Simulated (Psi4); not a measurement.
# LiO (SMILES [Li][O]) at UMP2/jun-cc-pVDZ (density fitting, density fitting for correlation, sweep point 2)

Aim: the energy change on altering one bond length of LiO at UMP2/jun-cc-pVDZ (density fitting, density fitting for correlation, sweep point 2), from 2 runs. 

The calculation is run with Psi4 1.11.

## (1) The molecule

LiO has 2 atoms, charge 0, and is taken as a doublet. As SMILES, `[Li][O]`. The shape comes from GFN2-xTB, which is rough for such elements, and wasn't checked as a minimum.

Bond lengths: Li1–O2 1.566 Å.

## (2) A single-point energy at UMP2/jun-cc-pVDZ (density fitting, density fitting for correlation, sweep point 2)

File lio.inp:

```
memory 1600 mb

molecule molecule1 {
  0 2
  Li     0.000000     0.000000     0.000000
  O      0.000000     0.000000     1.565800
  symmetry c1
}

set globals {
  reference       uhf
  puream          true
  scf_type        df
  num_frozen_docc 1
  maxiter         100
}

E = energy("mp2/jun-cc-pVDZ")
```

Command:

```sh
$ psi4 -i lio.inp -o lio.out -n 1
```

lio.out:

```text
Psi4 1.11 release

   => Loading Basis Set <=

    Name: JUN-CC-PVDZ
    Role: ORBITAL
    Keyword: BASIS

         ---------------------------------------------------------
                                   SCF
                              UHF Reference
                        1 Threads,   1525 MiB Core
         ---------------------------------------------------------

  ==> Geometry <==

    Molecular point group: c1
    Full point group: C_inf_v

    Geometry (in Angstrom), charge = 0, multiplicity = 2:

       Center              X                  Y                   Z               Mass
    ------------   -----------------  -----------------  -----------------  -----------------
         LI           0.000000000000     0.000000000000    -1.088389313724     7.016003436600
         O            0.000000000000     0.000000000000     0.477410686276    15.994914619570

  Running in c1 symmetry.

  Rotational constants: A = ************  B =      1.40989  C =      1.40989 [cm^-1]
  Rotational constants: A = ************  B =  42267.52795  C =  42267.52795 [MHz]
  Nuclear repulsion =    8.111031457453059

  Charge       = 0
  Multiplicity = 2
  Electrons    = 11
  Nalpha       = 6
  Nbeta        = 5

  ==> Algorithm <==

  SCF Algorithm Type is DF.
  DIIS enabled.
  MOM disabled.
  Fractional occupation disabled.
  Guess Type is SAD.
  Energy threshold   = 1.00e-08
  Density threshold  = 1.00e-08
  Integral threshold = 1.00e-12

  ==> Primary Basis <==

  Basis Set: JUN-CC-PVDZ
    Blend: JUN-CC-PVDZ
    Number of shells: 16
    Number of basis functions: 36
    Number of Cartesian functions: 38
    Spherical Harmonics?: true
    Max angular momentum: 2

   => Loading Basis Set <=

    Name: (JUN-CC-PVDZ AUX)
    Role: JKFIT
    Keyword: DF_BASIS_SCF

  ==> Integral Setup <==

  DFHelper Memory: AOs need 0.002 GiB; user supplied 1.118 GiB.
  SCF_SUBTYPE=INCORE selected. In-core MEM_DF algorithm will be used.
  Using in-core AOs.

  ==> MemDFJK: Density-Fitted J/K Matrices <==

    J tasked:                   Yes
    K tasked:                   Yes
    wK tasked:                   No
    Memory [MiB]:              1144
    Algorithm:                 Core
    Schwarz Cutoff:           1E-12
    Mask sparsity (%):       0.0000
    Fitting Condition:        1E-10

   => Auxiliary Basis Set <=

  Basis Set: (JUN-CC-PVDZ AUX)
    Blend: DEF2-UNIVERSAL-JKFIT + JUN-CC-PVDZ-JKFIT
    Number of shells: 44
    Number of basis functions: 130
    Number of Cartesian functions: 151
    Spherical Harmonics?: true
    Max angular momentum: 3

  Minimum eigenvalue in the overlap matrix is 1.6257772805E-03.
  Reciprocal condition number of the overlap matrix is 4.1981447187E-04.
    Using symmetric orthogonalization.

  ==> Pre-Iterations <==

  SCF Guess: Superposition of Atomic Densities via on-the-fly atomic UHF (no occupation information).

   -------------------------
    Irrep   Nso     Nmo
   -------------------------
     A         36      36
   -------------------------
    Total      36      36
   -------------------------

  ==> Iterations <==

                           Total Energy        Delta E     RMS |[F,P]|

   @DF-UHF iter SAD:   -81.28333371172482   -8.12833e+01   0.00000e+00
   @DF-UHF iter   1:   -82.21660103771629   -9.33267e-01   1.05851e-02 ADIIS/DIIS
   @DF-UHF iter   2:   -82.26421102292781   -4.76100e-02   6.35364e-03 ADIIS/DIIS
   @DF-UHF iter   3:   -82.28395469123049   -1.97437e-02   4.90520e-04 ADIIS/DIIS
   @DF-UHF iter   4:   -82.28432684587744   -3.72155e-04   2.02250e-04 ADIIS/DIIS
   @DF-UHF iter   5:   -82.28443849566850   -1.11650e-04   8.56856e-05 DIIS
   @DF-UHF iter   6:   -82.28446513028283   -2.66346e-05   3.18216e-05 DIIS
   @DF-UHF iter   7:   -82.28446917665957   -4.04638e-06   8.49103e-06 DIIS
   @DF-UHF iter   8:   -82.28446943407910   -2.57420e-07   1.58057e-06 DIIS
   @DF-UHF iter   9:   -82.28446943972952   -5.65042e-09   3.79327e-07 DIIS
   @DF-UHF iter  10:   -82.28446944009391   -3.64395e-10   1.40254e-07 DIIS
   @DF-UHF iter  11:   -82.28446944014905   -5.51381e-11   2.66985e-08 DIIS
   @DF-UHF iter  12:   -82.28446944015087   -1.81899e-12   5.67753e-09 DIIS
  Energy and wave function converged.

  ==> Post-Iterations <==

   @Spin Contamination Metric:   7.246400801E-03
   @S^2 Expected:                7.500000000E-01
   @S^2 Observed:                7.572464008E-01
   @S   Expected:                5.000000000E-01
   @S   Observed:                5.000000000E-01

    Orbital Energies [Eh]
    ---------------------

    Alpha Occupied:

       1A    -20.484961     2A     -2.446865     3A     -1.191769
       4A     -0.504136     5A     -0.437954     6A     -0.414081

    Alpha Virtual:

       7A     -0.010704     8A      0.012410     9A      0.013017
      10A      0.017849    11A      0.033321    12A      0.053177
      13A      0.056375    14A      0.084216    15A      0.179552
      16A      0.196644    17A      0.202761    18A      0.277395
      19A      0.283264    20A      0.292142    21A      0.319731
      22A      0.333942    23A      0.334489    24A      0.449296
      25A      0.461506    26A      0.519603    27A      1.353010
      28A      1.465498    29A      1.524369    30A      1.906746
      31A      2.255704    32A      2.987604    33A      3.004692
      34A      3.032095    35A      3.069735    36A      3.092113

    Beta Occupied:

       1A    -20.447632     2A     -2.447245     3A     -1.026852
       4A     -0.391128     5A     -0.359504

    Beta Virtual:

       6A     -0.010637     7A      0.011915     8A      0.013087
       9A      0.017898    10A      0.033368    11A      0.046783
      12A      0.057023    13A      0.085044    14A      0.141212
      15A      0.179650    16A      0.203294    17A      0.224652
      18A      0.287354    19A      0.296551    20A      0.325167
      21A      0.335512    22A      0.335626    23A      0.356987
      24A      0.462640    25A      0.488807    26A      0.529028
      27A      1.373376    28A      1.552363    29A      1.631861
      30A      1.925764    31A      2.287827    32A      3.090299
      33A      3.112971    34A      3.122854    35A      3.136263
      36A      3.145221

    Final Occupation by Irrep:
              A
    DOCC [     5 ]
    SOCC [     1 ]
    NA   [     6 ]
    NB   [     5 ]

  @DF-UHF Final Energy:   -82.28446944015087

   => Energetics <=

    Nuclear Repulsion Energy =              8.1110314574530591
    One-Electron Energy =                -130.6388734032867092
    Two-Electron Energy =                  40.2433725056827711
    Total Energy =                        -82.2844694401508718

  UHF NO Occupations:
  HONO-2 :    4  A 1.9988770
  HONO-1 :    5  A 1.9980462
  HONO-0 :    6  A 1.0000000
  LUNO+0 :    7  A 0.0019538
  LUNO+1 :    8  A 0.0011230
  LUNO+2 :    9  A 0.0005488
  LUNO+3 :   10  A 0.0000002

Computation Completed

Properties will be evaluated at   0.000000,   0.000000,   0.000000 [a0]

Properties computed using the SCF density matrix

 Multipole Moments:

 ------------------------------------------------------------------------------------
     Multipole            Electronic (a.u.)      Nuclear  (a.u.)        Total (a.u.)
 ------------------------------------------------------------------------------------

 L = 1.  Multiply by 2.5417464519 to convert [e a0] to [Debye]
 Dipole X            :          0.0000000            0.0000000            0.0000000
 Dipole Y            :         -0.0000000            0.0000000           -0.0000000
 Dipole Z            :         -3.6373541            1.0471304           -2.5902236
 Magnitude           :                                                    2.5902236

 ------------------------------------------------------------------------------------

	total time  =          1 seconds =       0.02 minutes

  //>>>>>>>>>>>>>>>>>>>>>>>>>>>>>>>>>>>//
  //               DFMP2               //
  //<<<<<<<<<<<<<<<<<<<<<<<<<<<<<<<<<<<//

   => Loading Basis Set <=

    Name: (JUN-CC-PVDZ AUX)
    Role: RIFIT
    Keyword: DF_BASIS_MP2

	 --------------------------------------------------------
	                          DF-MP2
	      2nd-Order Density-Fitted Moller-Plesset Theory
	              UMP2 Wavefunction,   1 Threads

	 --------------------------------------------------------

	 --------------------------------------------------------
	                 NBF =    36, NAUX =   166
	 --------------------------------------------------------
	   CLASS    FOCC     OCC    AOCC    AVIR     VIR    FVIR
	   ALPHA       1       6       5      30      30       0
	    BETA       1       5       4      31      31       0
	 --------------------------------------------------------

	-----------------------------------------------------------
	 ==================> DF-MP2 Energies <====================
	-----------------------------------------------------------
	 Reference Energy          =     -82.2844694401508718 [Eh]
	 Singles Energy            =      -0.0000000000000000 [Eh]
	 Same-Spin Energy          =      -0.0402332952060005 [Eh]
	 Opposite-Spin Energy      =      -0.1199178040216678 [Eh]
	 Correlation Energy        =      -0.1601510992276683 [Eh]
	 Total Energy              =     -82.4446205393785334 [Eh]
	-----------------------------------------------------------
	 ================> DF-SCS-MP2 Energies <==================
	-----------------------------------------------------------
	 SCS Same-Spin Scale       =       0.3333333333333333 [-]
	 SCS Opposite-Spin Scale   =       1.2000000000000000 [-]
	 SCS Same-Spin Energy      =      -0.0134110984020002 [Eh]
	 SCS Opposite-Spin Energy  =      -0.1439013648260014 [Eh]
	 SCS Correlation Energy    =      -0.1573124632280015 [Eh]
	 SCS Total Energy          =     -82.4417819033788675 [Eh]
	-----------------------------------------------------------

	total time  =          0 seconds =       0.00 minutes

    Psi4 run time: 0:00:00.99
```

Wall time 2.4 s (1 thread of Intel Xeon Platinum 8259CL at 2.50GHz (Skylake/Cascade Lake), shared host); peak memory 0.21 GiB.

## (3) The distorted shape

File calc.in:

```
memory 1.6 GB

molecule {
  0 2
  Li     0.000000     0.000000    -0.313200
  O      0.000000     0.000000     1.565800
  symmetry c1
}

set reference uhf
set puream true
set scf_type df
set num_frozen_docc 1
set maxiter 100

result, w = energy("mp2/jun-cc-pVDZ", return_wfn=True)
```

Command:

```sh
$ psi4 -i calc.in -o calc.out -n 1
```

calc.out:

```text
Psi4 1.11 release

   => Loading Basis Set <=

    Name: JUN-CC-PVDZ
    Role: ORBITAL
    Keyword: BASIS

         ---------------------------------------------------------
                                   SCF
                              UHF Reference
                        1 Threads,   1525 MiB Core
         ---------------------------------------------------------

  ==> Geometry <==

    Molecular point group: c1
    Full point group: C_inf_v

    Geometry (in Angstrom), charge = 0, multiplicity = 2:

       Center              X                  Y                   Z               Mass
    ------------   -----------------  -----------------  -----------------  -----------------
         LI           0.000000000000     0.000000000000    -1.306094980514     7.016003436600
         O            0.000000000000     0.000000000000     0.572905019486    15.994914619570

  Running in c1 symmetry.

  Rotational constants: A = ************  B =      0.97905  C =      0.97905 [cm^-1]
  Rotational constants: A = ************  B =  29351.20027  C =  29351.20027 [MHz]
  Nuclear repulsion =    6.759048992059605

  Charge       = 0
  Multiplicity = 2
  Electrons    = 11
  Nalpha       = 6
  Nbeta        = 5

  ==> Algorithm <==

  SCF Algorithm Type is DF.
  DIIS enabled.
  MOM disabled.
  Fractional occupation disabled.
  Guess Type is SAD.
  Energy threshold   = 1.00e-08
  Density threshold  = 1.00e-08
  Integral threshold = 1.00e-12

  ==> Primary Basis <==

  Basis Set: JUN-CC-PVDZ
    Blend: JUN-CC-PVDZ
    Number of shells: 16
    Number of basis functions: 36
    Number of Cartesian functions: 38
    Spherical Harmonics?: true
    Max angular momentum: 2

   => Loading Basis Set <=

    Name: (JUN-CC-PVDZ AUX)
    Role: JKFIT
    Keyword: DF_BASIS_SCF

  ==> Integral Setup <==

  DFHelper Memory: AOs need 0.002 GiB; user supplied 1.118 GiB.
  SCF_SUBTYPE=INCORE selected. In-core MEM_DF algorithm will be used.
  Using in-core AOs.

  ==> MemDFJK: Density-Fitted J/K Matrices <==

    J tasked:                   Yes
    K tasked:                   Yes
    wK tasked:                   No
    Memory [MiB]:              1144
    Algorithm:                 Core
    Schwarz Cutoff:           1E-12
    Mask sparsity (%):       0.0000
    Fitting Condition:        1E-10

   => Auxiliary Basis Set <=

  Basis Set: (JUN-CC-PVDZ AUX)
    Blend: DEF2-UNIVERSAL-JKFIT + JUN-CC-PVDZ-JKFIT
    Number of shells: 44
    Number of basis functions: 130
    Number of Cartesian functions: 151
    Spherical Harmonics?: true
    Max angular momentum: 3

  Minimum eigenvalue in the overlap matrix is 3.1501719415E-03.
  Reciprocal condition number of the overlap matrix is 8.2104323996E-04.
    Using symmetric orthogonalization.

  ==> Pre-Iterations <==

  SCF Guess: Superposition of Atomic Densities via on-the-fly atomic UHF (no occupation information).

   -------------------------
    Irrep   Nso     Nmo
   -------------------------
     A         36      36
   -------------------------
    Total      36      36
   -------------------------

  ==> Iterations <==

                           Total Energy        Delta E     RMS |[F,P]|

   @DF-UHF iter SAD:   -81.25259389502088   -8.12526e+01   0.00000e+00
   @DF-UHF iter   1:   -82.21949292093539   -9.66899e-01   1.00783e-02 ADIIS/DIIS
   @DF-UHF iter   2:   -82.26312653028019   -4.36336e-02   6.60406e-03 ADIIS/DIIS
   @DF-UHF iter   3:   -82.28489411121608   -2.17676e-02   5.45885e-04 ADIIS/DIIS
   @DF-UHF iter   4:   -82.28540361306047   -5.09502e-04   2.42855e-04 ADIIS/DIIS
   @DF-UHF iter   5:   -82.28557022025628   -1.66607e-04   1.09781e-04 ADIIS/DIIS
   @DF-UHF iter   6:   -82.28561757634577   -4.73561e-05   4.62819e-05 DIIS
   @DF-UHF iter   7:   -82.28562745126852   -9.87492e-06   1.01599e-05 DIIS
   @DF-UHF iter   8:   -82.28562786270842   -4.11440e-07   2.04609e-06 DIIS
   @DF-UHF iter   9:   -82.28562787236339   -9.65497e-09   4.97021e-07 DIIS
   @DF-UHF iter  10:   -82.28562787302707   -6.63675e-10   1.79056e-07 DIIS
   @DF-UHF iter  11:   -82.28562787311662   -8.95568e-11   3.93912e-08 DIIS
   @DF-UHF iter  12:   -82.28562787312089   -4.26326e-12   1.06140e-08 DIIS
   @DF-UHF iter  13:   -82.28562787312114   -2.55795e-13   4.12172e-09 DIIS
  Energy and wave function converged.

  ==> Post-Iterations <==

   @Spin Contamination Metric:   1.036241668E-02
   @S^2 Expected:                7.500000000E-01
   @S^2 Observed:                7.603624167E-01
   @S   Expected:                5.000000000E-01
   @S   Observed:                5.000000000E-01

    Orbital Energies [Eh]
    ---------------------

    Alpha Occupied:

       1A    -20.480381     2A     -2.478870     3A     -1.167172
       4A     -0.484113     5A     -0.410981     6A     -0.393311

    Alpha Virtual:

       7A     -0.016981     8A      0.011715     9A      0.012363
      10A      0.016258    11A      0.032217    12A      0.048124
      13A      0.050870    14A      0.082134    15A      0.172201
      16A      0.180588    17A      0.184485    18A      0.263142
      19A      0.277720    20A      0.294100    21A      0.324212
      22A      0.325301    23A      0.326266    24A      0.418509
      25A      0.427647    26A      0.495438    27A      0.962076
      28A      1.454877    29A      1.514128    30A      1.716507
      31A      2.143923    32A      3.012705    33A      3.020784
      34A      3.045363    35A      3.105634    36A      3.149094

    Beta Occupied:

       1A    -20.440985     2A     -2.479731     3A     -0.996176
       4A     -0.358504     5A     -0.334674

    Beta Virtual:

       6A     -0.016920     7A      0.011266     8A      0.012442
       9A      0.016271    10A      0.032283    11A      0.043986
      12A      0.051269    13A      0.082789    14A      0.151329
      15A      0.172274    16A      0.183898    17A      0.205695
      18A      0.267715    19A      0.300319    20A      0.325381
      21A      0.325444    22A      0.330700    23A      0.374726
      24A      0.426235    25A      0.449743    26A      0.505135
      27A      0.971564    28A      1.544087    29A      1.626526
      30A      1.740960    31A      2.189436    32A      3.129559
      33A      3.135483    34A      3.141245    35A      3.162667
      36A      3.200535

    Final Occupation by Irrep:
              A
    DOCC [     5 ]
    SOCC [     1 ]
    NA   [     6 ]
    NB   [     5 ]

  @DF-UHF Final Energy:   -82.28562787312114

   => Energetics <=

    Nuclear Repulsion Energy =              6.7590489920596051
    One-Electron Energy =                -128.0644544881385798
    Two-Electron Energy =                  39.0197776229578324
    Total Energy =                        -82.2856278731211432

  UHF NO Occupations:
  HONO-2 :    4  A 1.9983579
  HONO-1 :    5  A 1.9975486
  HONO-0 :    6  A 1.0000000
  LUNO+0 :    7  A 0.0024514
  LUNO+1 :    8  A 0.0016421
  LUNO+2 :    9  A 0.0010924
  LUNO+3 :   10  A 0.0000002

Computation Completed

Properties will be evaluated at   0.000000,   0.000000,   0.000000 [a0]

Properties computed using the SCF density matrix

 Multipole Moments:

 ------------------------------------------------------------------------------------
     Multipole            Electronic (a.u.)      Nuclear  (a.u.)        Total (a.u.)
 ------------------------------------------------------------------------------------

 L = 1.  Multiply by 2.5417464519 to convert [e a0] to [Debye]
 Dipole X            :         -0.0000000            0.0000000           -0.0000000
 Dipole Y            :         -0.0000000            0.0000000           -0.0000000
 Dipole Z            :         -4.3175206            1.2565832           -3.0609374
 Magnitude           :                                                    3.0609374

 ------------------------------------------------------------------------------------

	total time  =          1 seconds =       0.02 minutes

  //>>>>>>>>>>>>>>>>>>>>>>>>>>>>>>>>>>>//
  //               DFMP2               //
  //<<<<<<<<<<<<<<<<<<<<<<<<<<<<<<<<<<<//

   => Loading Basis Set <=

    Name: (JUN-CC-PVDZ AUX)
    Role: RIFIT
    Keyword: DF_BASIS_MP2

	 --------------------------------------------------------
	                          DF-MP2
	      2nd-Order Density-Fitted Moller-Plesset Theory
	              UMP2 Wavefunction,   1 Threads

	 --------------------------------------------------------

	 --------------------------------------------------------
	                 NBF =    36, NAUX =   166
	 --------------------------------------------------------
	   CLASS    FOCC     OCC    AOCC    AVIR     VIR    FVIR
	   ALPHA       1       6       5      30      30       0
	    BETA       1       5       4      31      31       0
	 --------------------------------------------------------

	-----------------------------------------------------------
	 ==================> DF-MP2 Energies <====================
	-----------------------------------------------------------
	 Reference Energy          =     -82.2856278731211432 [Eh]
	 Singles Energy            =      -0.0000000000000000 [Eh]
	 Same-Spin Energy          =      -0.0413501643658175 [Eh]
	 Opposite-Spin Energy      =      -0.1193937773261561 [Eh]
	 Correlation Energy        =      -0.1607439416919736 [Eh]
	 Total Energy              =     -82.4463718148131193 [Eh]
	-----------------------------------------------------------
	 ================> DF-SCS-MP2 Energies <==================
	-----------------------------------------------------------
	 SCS Same-Spin Scale       =       0.3333333333333333 [-]
	 SCS Opposite-Spin Scale   =       1.2000000000000000 [-]
	 SCS Same-Spin Energy      =      -0.0137833881219392 [Eh]
	 SCS Opposite-Spin Energy  =      -0.1432725327913874 [Eh]
	 SCS Correlation Energy    =      -0.1570559209133265 [Eh]
	 SCS Total Energy          =     -82.4426837940344654 [Eh]
	-----------------------------------------------------------

	total time  =          0 seconds =       0.00 minutes

    Psi4 run time: 0:00:01.26
```

Run time: 2.8 s. Hardware: 1 thread of Intel Xeon Platinum 8259CL at 2.50GHz (Skylake/Cascade Lake), shared host; peak memory 0.21 GiB.

## (4) Results

At UMP2/jun-cc-pVDZ (density fitting, density fitting for correlation, sweep point 2), 1 core orbital frozen:

| quantity | value |
| --- | --- |
| first shape: total energy | -82.44462 Eh |
| first shape: HOMO energy (Hartree–Fock orbitals) (highest over α and β) | -9.78 eV |
| first shape: LUMO energy (Hartree–Fock orbitals) (lowest over α and β) | -0.29 eV |
| first shape: correlation energy (1 core orbital frozen) | -160.2 mEh |
| first shape: ⟨S²⟩ of the reference determinant | 0.757 |
| distorted shape: total energy | -82.44637 Eh |
| distorted shape: HOMO energy (Hartree–Fock orbitals) (highest over α and β) | -9.11 eV |
| distorted shape: LUMO energy (Hartree–Fock orbitals) (lowest over α and β) | -0.46 eV |
| distorted shape: correlation energy (1 core orbital frozen) | -160.7 mEh |
| distorted shape: ⟨S²⟩ of the reference determinant | 0.760 |
| energy change with the Li1–O2 bond stretched from 1.566 to 1.879 Å | -0.048 eV |

What this shows: With the Li1–O2 bond stretched from 1.566 to 1.879 Å the energy falls by 0.05 eV (4.6 kJ/mol). The first shape isn't relaxed at this level, so the change isn't measured from a minimum.
